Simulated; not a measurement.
Input (B3LYP-D3(BJ)/def2-TZVP):

Input:
```yaml
crystal:
  periodic: [false, false, false]
  atoms:
    - {symbol: C, position_ang: [-0.00409961, -0.00780090, 0.41257970]}
    - {symbol: H, position_ang: [-0.00478513, -0.00159448, 1.50872155]}
    - {symbol: C, position_ang: [0.00099579, 1.43713133, -0.07979635]}
    - {symbol: H, position_ang: [-0.00277354, 1.46551228, -1.16767279]}
    - {symbol: H, position_ang: [-0.87709050, 1.96852776, 0.28044252]}
    - {symbol: H, position_ang: [0.88681872, 1.95998002, 0.27387775]}
    - {symbol: C, position_ang: [1.24750136, -0.73839180, -0.06715247]}
    - {symbol: H, position_ang: [1.28069753, -0.75686828, -1.15462202]}
    - {symbol: H, position_ang: [2.14478708, -0.24150184, 0.29493469]}
    - {symbol: H, position_ang: [1.25465973, -1.76466840, 0.29363534]}
    - {symbol: C, position_ang: [-1.26009873, -0.72997364, -0.06838642]}
    - {symbol: H, position_ang: [-1.29004382, -0.75190098, -1.15593163]}
    - {symbol: H, position_ang: [-1.27706965, -1.75482041, 0.29586755]}
    - {symbol: H, position_ang: [-2.15453319, -0.22438958, 0.28901806]}
basis:
  gaussian:
    orbitals: def2-TZVP
hamiltonian:
  xc: b3lyp
  dispersion: d3bj
relax: {f_tol: 0.002, max_steps: 150}
```

Output:

```
Functional definition: B3LYP
integrals: 0.09 GiB planned
1160 factors; their error is unknown
mean field: 0.89 GiB planned
mean field evaluation 1: about -4299.6231 eV, gradient 7.7e1 eV
mean field evaluation 2: about -4287.8178 eV, gradient 1.0e2 eV
mean field evaluation 4: about -4313.5456 eV, gradient 5.4e0 eV
mean field evaluation 8: about -4313.6059 eV, gradient 2.8e-2 eV
mean field evaluation 16: about -4313.5704 eV, gradient 5.6e-5 eV
mean field -4313.57037723 eV, -158.5207875203 hartree, gradient 1.7e-5 eV, S^2 0.000000; 0 other end points of the search recorded, 0 dependent functions left out
the calculation of the forces begins
reference -4313.57066414 eV, -158.5207980639 hartree; 17, 17 occupied and 167, 167 virtual orbitals, 1160 factors
relax step   1: F+E_penalty+E_count = -4313.99543371 eV  Δ(F+E_penalty+E_count) = +0.000e0 eV  max|allowed force component| = 2.391e-1 eV/Å  Δτ_max = 0.0000 Å  (27 SCF iters, accepted)
these checks for a lower state are left out or cut short: starts, cluster_reference, orbital_swaps, neighbouring_geometries, increment
integrals: 0.09 GiB planned
1160 factors; their error is unknown
mean field: 0.89 GiB planned
mean field -4313.58205077 eV, -158.5212165147 hartree, gradient 9.1e-6 eV, S^2 0.000000; 0 other end points of the search recorded, 0 dependent functions left out
the calculation of the forces begins
reference -4313.58233867 eV, -158.5212270950 hartree; 17, 17 occupied and 167, 167 virtual orbitals, 1160 factors
relax step   2: F+E_penalty+E_count = -4314.00446041 eV  Δ(F+E_penalty+E_count) = -9.027e-3 eV  max|allowed force component| = 9.992e-2 eV/Å  Δτ_max = 0.0233 Å  (29 SCF iters, accepted)
these checks for a lower state are left out or cut short: starts, cluster_reference, orbital_swaps, neighbouring_geometries, increment
integrals: 0.09 GiB planned
1160 factors; their error is unknown
mean field: 0.89 GiB planned
mean field evaluation 32: about -4313.5831 eV, gradient 9.1e-6 eV
mean field -4313.58308131 eV, -158.5212543866 hartree, gradient 9.1e-6 eV, S^2 0.000000; 0 other end points of the search recorded, 0 dependent functions left out
the calculation of the forces begins
reference -4313.58336960 eV, -158.5212649811 hartree; 17, 17 occupied and 167, 167 virtual orbitals, 1160 factors
relax step   3: F+E_penalty+E_count = -4314.00518375 eV  Δ(F+E_penalty+E_count) = -7.233e-4 eV  max|allowed force component| = 6.518e-2 eV/Å  Δτ_max = 0.0057 Å  (29 SCF iters, accepted)
these checks for a lower state are left out or cut short: starts, cluster_reference, orbital_swaps, neighbouring_geometries, increment
integrals: 0.09 GiB planned
1160 factors; their error is unknown
mean field: 0.89 GiB planned
mean field -4313.58303232 eV, -158.5212525862 hartree, gradient 9.1e-6 eV, S^2 0.000000; 0 other end points of the search recorded, 0 dependent functions left out
the calculation of the forces begins
reference -4313.58332057 eV, -158.5212631793 hartree; 17, 17 occupied and 167, 167 virtual orbitals, 1160 factors
relax step   4: F+E_penalty+E_count = -4314.00525499 eV  Δ(F+E_penalty+E_count) = -7.124e-5 eV  max|allowed force component| = 1.014e-2 eV/Å  Δτ_max = 0.0020 Å  (29 SCF iters, accepted)
these checks for a lower state are left out or cut short: starts, cluster_reference, orbital_swaps, neighbouring_geometries, increment
integrals: 0.09 GiB planned
1160 factors; their error is unknown
mean field: 0.89 GiB planned
mean field -4313.58300033 eV, -158.5212514107 hartree, gradient 9.1e-6 eV, S^2 0.000000; 0 other end points of the search recorded, 0 dependent functions left out
the calculation of the forces begins
reference -4313.58328860 eV, -158.5212620041 hartree; 17, 17 occupied and 167, 167 virtual orbitals, 1160 factors
relax step   5: F+E_penalty+E_count = -4314.00525858 eV  Δ(F+E_penalty+E_count) = -3.589e-6 eV  max|allowed force component| = 2.975e-4 eV/Å  Δτ_max = 0.0009 Å  (29 SCF iters, accepted)
integrals: 0.09 GiB planned
1160 factors; their error is unknown
mean field: 0.89 GiB planned
mean field evaluation 64: about -4313.5830 eV, gradient 6.6e-3 eV
mean field -4313.58300033 eV, -158.5212514107 hartree, gradient 9.1e-6 eV, S^2 0.000000; 1 other end points of the search recorded, 0 dependent functions left out
the calculation of the forces begins
reference -4313.58328860 eV, -158.5212620041 hartree; 17, 17 occupied and 167, 167 virtual orbitals, 1160 factors
Total energy: -4314.00554684 eV, -158.5367797085 hartree
Atom 0 at    -0.004042    -0.008065     0.401181 Å, force    -0.000025     0.000039     0.000297 eV/Å
Atom 1 at    -0.004357    -0.002685     1.497350 Å, force     0.000020    -0.000061    -0.000049 eV/Å
Atom 2 at     0.001294     1.444617    -0.075052 Å, force     0.000034     0.000143     0.000101 eV/Å
Atom 3 at     0.001351     1.491771    -1.167883 Å, force     0.000086    -0.000060    -0.000019 eV/Å
Atom 4 at    -0.879952     1.982704     0.280718 Å, force     0.000123     0.000007    -0.000138 eV/Å
Atom 5 at     0.886574     1.976167     0.280530 Å, force    -0.000187     0.000030    -0.000017 eV/Å
Atom 6 at     1.253552    -0.742376    -0.063973 Å, force     0.000080    -0.000084     0.000074 eV/Å
Atom 7 at     1.299505    -0.773741    -1.156407 Å, force    -0.000135    -0.000024    -0.000097 eV/Å
Atom 8 at     2.158512    -0.245743     0.292553 Å, force    -0.000073    -0.000146    -0.000106 eV/Å
Atom 9 at     1.269521    -1.772285     0.298984 Å, force     0.000139     0.000185     0.000030 eV/Å
Atom 10 at    -1.266581    -0.733353    -0.064738 Å, force    -0.000112    -0.000053     0.000093 eV/Å
Atom 11 at    -1.311719    -0.765042    -1.157197 Å, force     0.000062     0.000076    -0.000068 eV/Å
Atom 12 at    -1.290503    -1.762892     0.298829 Å, force    -0.000068     0.000143    -0.000087 eV/Å
Atom 13 at    -2.168189    -0.229834     0.290621 Å, force     0.000055    -0.000197    -0.000015 eV/Å
Dipole moment:    -0.000009     0.000149     0.028797 e Å
```
